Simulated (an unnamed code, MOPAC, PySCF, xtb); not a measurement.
Complex: H2O (SMILES O) (first 3 atoms) with CH4O (SMILES CO); geometry from B3LYP-D3(BJ)/def2-TZVP, rigid monomers moved along the line of their centres of mass till H3···O5 is 2.18 Å.
(charge 0, multiplicity 1):
```json
[
 {"atom": "O", "x (Å)": "-0.1137", "y (Å)": "0.0485", "z (Å)": "-0.3098"},
 {"atom": "H", "x (Å)": "0.6602", "y (Å)": "-0.1621", "z (Å)": "-0.8404"},
 {"atom": "H", "x (Å)": "0.0978", "y (Å)": "-0.2565", "z (Å)": "0.5888"},
 {"atom": "C", "x (Å)": "0.2521", "y (Å)": "0.7651", "z (Å)": "3.3313"},
 {"atom": "O", "x (Å)": "0.3851", "y (Å)": "-0.5242", "z (Å)": "2.7284"},
 {"atom": "H", "x (Å)": "-0.7354", "y (Å)": "1.1963", "z (Å)": "3.1480"},
 {"atom": "H", "x (Å)": "1.0007", "y (Å)": "1.4037", "z (Å)": "2.8674"},
 {"atom": "H", "x (Å)": "0.4400", "y (Å)": "0.7214", "z (Å)": "4.4075"},
 {"atom": "H", "x (Å)": "-0.2809", "y (Å)": "-1.1137", "z (Å)": "3.0970"}
]
```

Monomers are frozen at their geometry in the pair; levels with a basis set take the counterpoise correction. Rows marked so take none.

Frozen-core correlation. CBS: X⁻³ extrapolation of the correlation energy, Hartree–Fock from the larger set. Rows in 3-21G carry no dispersion term and start afresh at each structure. The state that AM1 reach isn't checked.

The values were computed with the unnamed code (Gaussian basis) for Hartree–Fock, density functionals and correlated methods; MOPAC for AM1 (differences of heats of formation); PySCF for 3-21G rows; xtb for the GFN methods.

The comparison value is -5.00 kcal/mol (MP2/CBS(aug-cc-pVDZ, aug-cc-pVTZ) + ΔCCSD(T)/aug-cc-pVDZ). It is a level with limits of its own, not the exact answer.

Problem. Order these levels by how close they come to the comparison value for the interaction energy, closest first: HF/3-21G (no counterpoise), AM1, HF/aug-cc-pVTZ, PBE/def2-TZVPPD, GFN2-xTB. Give each level's value less the comparison value.

Solution. PBE/def2-TZVPPD (0.27 kcal/mol), GFN2-xTB (0.72 kcal/mol), HF/aug-cc-pVTZ (1.14 kcal/mol), AM1 (2.08 kcal/mol), HF/3-21G (no counterpoise) (-3.70 kcal/mol)

The unnamed code is a quantum-chemistry and plane-wave program.
